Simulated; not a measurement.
The input, for the program:

```yaml
crystal:
  periodic: [false, false, false]
  atoms:
    - {symbol: Si, position_ang: [0.000000, 0.000000, 0.000000]}
    - {symbol: H, position_ang: [2.080571, 2.087609, 2.082955]}
    - {symbol: H, position_ang: [-2.089568, -2.077105, 2.084450]}
    - {symbol: H, position_ang: [-2.077849, 2.079805, -2.093454]}
    - {symbol: H, position_ang: [2.086846, -2.090309, -2.073952]}
basis:
  gaussian: {orbitals: def2-SVP}
magnetization: {spin_polarized: true, initial_magnetization: 0}
correlation: {method: mp2, electrons: valence}
scf: {lower_state_search: full}
```

```sh
$ dft run in.yaml --threads 1 --pin off --events-out ev --progress --plain --max-ram 2393MiB
```

(1) Roughly how long does this take on 1 thread of Intel Xeon Platinum 8488C, shared host, and how much host memory?

```
382 factors; integrals over basis functions are off by at most 4.5e-5 eV
mean field evaluation 1: about -7896.6422 eV, gradient 1.1e1 eV
mean field evaluation 2: about -7896.6441 eV, gradient 1.1e1 eV
mean field evaluation 4: about -7900.3532 eV, gradient 3.6e0 eV
mean field evaluation 8: about -7900.5195 eV, gradient 2.6e-4 eV
mean field evaluation 16: about -7900.8379 eV, gradient 2.1e0 eV
mean field evaluation 32: about -7911.7651 eV, gradient 2.8e-1 eV
mean field evaluation 64: about -7911.7686 eV, gradient 2.4e-3 eV
mean field evaluation 96: about -7911.2104 eV, gradient 4.2e-3 eV
mean field evaluation 128: about -7911.3607 eV, gradient 7.3e-3 eV
mean field evaluation 160: about -7911.1720 eV, gradient 1.7e0 eV
mean field evaluation 192: about -7911.3636 eV, gradient 4.2e-1 eV
mean field evaluation 224: about -7911.3636 eV, gradient 4.2e-1 eV
mean field evaluation 256: about -7911.2629 eV, gradient 3.4e-1 eV
mean field evaluation 288: about -7910.6535 eV, gradient 6.4e0 eV
mean field evaluation 320: about -7911.7681 eV, gradient 5.5e-2 eV
mean field evaluation 352: about -7911.7686 eV, gradient 2.9e-2 eV
mean field evaluation 384: about -7911.7686 eV, gradient 5.2e-6 eV
mean field evaluation 416: about -7904.9579 eV, gradient 2.3e0 eV
mean field evaluation 448: about -7911.2647 eV, gradient 4.2e-1 eV
mean field evaluation 480: about -7911.2088 eV, gradient 6.2e-4 eV
mean field evaluation 512: about -7900.9060 eV, gradient 9.8e0 eV
mean field evaluation 544: about -7911.7684 eV, gradient 2.9e-2 eV
mean field evaluation 576: about -7904.6816 eV, gradient 4.4e0 eV
mean field evaluation 608: about -7904.5278 eV, gradient 5.1e0 eV
mean field evaluation 640: about -7911.2073 eV, gradient 2.8e-1 eV
mean field evaluation 672: about -7911.4133 eV, gradient 3.9e-2 eV
mean field -7911.76862629 eV, -290.7521342267 hartree, gradient 6.6e-7 eV, S^2 2.955781; 37 other end points of the search recorded, 0 dependent functions left out
5 core orbitals not correlated: weight in the atoms' cores, before any rotation towards them, 1.000 or more for the frozen orbitals, at most 0.000 for the correlated occupied ones
reference -7911.76862629 eV, -290.7521342267 hartree; 4, 4 occupied and 29, 29 virtual orbitals, 382 factors
second order -1.21125956 eV of doubles, -0.00000000 eV of singles
Total energy: -7912.97988584 eV, -290.7966471944 hartree
```

## Answers

(1) 2.1 s wall and 0.09 GiB.
